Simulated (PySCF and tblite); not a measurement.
The numbers below are computed, except where a source is named.
C₃H₇F, numbered as in [CH3:1][CH2:2][CH2:3][F:4]. Conformer-averaged GIAO shifts at 298.15 K against TMS at the same level, unscaled (PySCF, tblite), from 4 protocols:

A: shieldings PBE0/pcSseg-1 (IEF-PCM, chloroform); weights PBE0-D3(BJ)/pcSseg-1 (IEF-PCM, chloroform) // PBE0-D3(BJ)/def2-SVP; 2 conformers.
B: shieldings B3LYP/pcSseg-1; weights B3LYP-D3(BJ)/pcSseg-1 // PBE0-D3(BJ)/def2-SVP; 2 conformers.
C: shieldings PBE0/pcSseg-1; weights PBE0-D3(BJ)/def2-TZVP // PBE0-D3(BJ)/def2-SVP; 2 conformers.
D: shieldings PBE0/pcSseg-2; weights PBE0-D3(BJ)/def2-TZVP // PBE0-D3(BJ)/def2-SVP; 2 conformers.

```
signal  measured (ppm)     A     B     C     D
    H1            0.97  1.01  1.06  1.01  0.98
    H2            1.68  1.54  1.50  1.50  1.60
    H3             4.3  4.48  4.39  4.35  4.30
    C1             9.2  11.5  11.9  11.1  11.3
    C2            23.6  27.4  28.6  27.0  28.5
    C3            85.2  86.6  87.1  85.3  88.3
```

Measured: Pretsch, Buehlmann, Badertscher, Structure Determination of Organic Compounds, 4th ed. (2009); solvent: not stated per compound (mostly CDCl3 or CCl4).

Question: Which protocol comes closest to experiment?

Answer: For ¹³C protocol C has the smallest mean absolute error, though another scatters less about its mean error. For ¹H protocol D has the smallest mean absolute error.
| nucleus | ppm | A | B | C | D |
| --- | --- | --- | --- | --- | --- |
| ¹³C | mean absolute error | 2.5 | 3.2 | 1.8 | 3.4 |
| ¹³C | scatter about the mean error | 1.0 | 1.3 | 1.3 | 1.2 |
| ¹H | mean absolute error | 0.12 | 0.12 | 0.09 | 0.03 |
| ¹H | scatter about the mean error | 0.13 | 0.13 | 0.11 | 0.04 |

For scale, the study of CCCF took 38 s on 1 thread of Arm Neoverse V1, on a host shared with other jobs (rough), launched as `OMP_NUM_THREADS=1 python ens_run.py task.json out`.
